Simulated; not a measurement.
System: chlorine atom, Cl (charge 0, doublet).

Total electronic energies in hartree. Cores are frozen in the correlated levels unless marked. Open shells are spin-unrestricted. No spin-orbit coupling. Non-relativistic. CBS marks a two-point X^-3 extrapolation of the correlation energy; Hartree-Fock from the larger set (for Q and 5 zeta extrapolated as (X+1)exp(-9√X)).

```tsv
level	program	energy (Eh)
HF/STO-3G	unnamed code	-454.54219
HF/cc-pVQZ	unnamed code	-459.48909
BHLYP/def2-TZVPD	unnamed code	-460.15661
RPA@PBE/cc-pVTZ	unnamed code	-459.76741
MP2/aug-cc-pVDZ	unnamed code	-459.59215
RI-MP2/aug-cc-pV(T+d)Z	unnamed code	-459.64796
RI-MP2/aug-cc-pVTZ	unnamed code	-459.64731
CCSD/CBS(aug-cc-pV(T+d)Z,aug-cc-pV(Q+d)Z)	unnamed code	-459.6985
CCSD(T)/CBS(cc-pV(Q+d)Z,cc-pV(5+d)Z)	unnamed code	-459.7065
```

Totals of different functionals don't rank their quality; only differences between species are comparable.

The program is a quantum-chemistry and plane-wave code.
